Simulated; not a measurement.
## Pulling the pair apart

The pair of C$_{2}$H$_{4}$ (SMILES C=C, atoms 1–6) and Cl$_{2}$ (SMILES ClCl, atoms 7–8), both closed shells, in one local arrangement (a lower one may exist), relaxed at PBE0-D4/def2-TZVP:

```xyz
8
angstrom
C 0.4252 -0.4151 -0.9861
C -0.6569 0.3383 -0.8792
H 1.1129 -0.5420 -0.1570
H 0.6678 -0.9355 -1.9064
H -1.3457 0.4662 -1.7073
H -0.8980 0.8580 0.0417
Cl -0.2223 -0.6806 2.9521
Cl 0.9171 0.9108 2.6424
```

Cl$_{2}$ is shifted rigidly along the line between the mean atom positions of the two fragments (negative: closer). Counterpoise interaction energies in kcal/mol. Basis: def2-TZVPPD; cores frozen in the correlated methods.

| shift (Å) | r2SCAN-D4 | PBE-D4 | HF |
| --- | --- | --- | --- |
| -0.39 | -0.38 | -0.50 | 3.06 |
| -0.19 | -0.92 | -1.11 | 1.63 |
| 0.00 | -1.05 | -1.29 | 0.84 |
| 0.19 | -0.98 | -1.24 | 0.42 |
| 0.47 | -0.80 | -1.03 | 0.14 |
| 0.97 | -0.47 | -0.60 | 0.00 |
| 1.95 | -0.15 | -0.16 | -0.02 |
| 3.89 | -0.02 | 0.02 | -0.01 |

At the largest shift the D4 term itself is slightly repulsive (PBE-D4 +1.1 meV): a quirk of that model, not of the functional.

Q: What does CCSD(T) give at these shifts? (Judge from chemistry; the value comes from the calculation.)

A: Computed: -0.08, -0.71, -0.90, -0.89, -0.74, -0.45, -0.16, -0.03 kcal/mol. For zero shift, CCSD(T) at an estimated basis limit (MP2 extrapolated from triple and quadruple zeta, plus CCSD(T) − MP2 in triple zeta) gives -1.17 kcal/mol. These are counterpoise interaction energies, counted from the two frozen fragments.

The T1 diagnostic stays at or below 0.010.

For scale, one of the runs: CCSD(T)/def2-TZVPPD, 244 basis functions, launched by `dft run in.yaml --threads 4 --pin off --events-out ev --progress --plain --max-ram 9574MiB`. Hardware: 4 CPU threads of an AMD EPYC 9R45, shared host. Wall time 34 s; peak host memory 4.6 GiB.
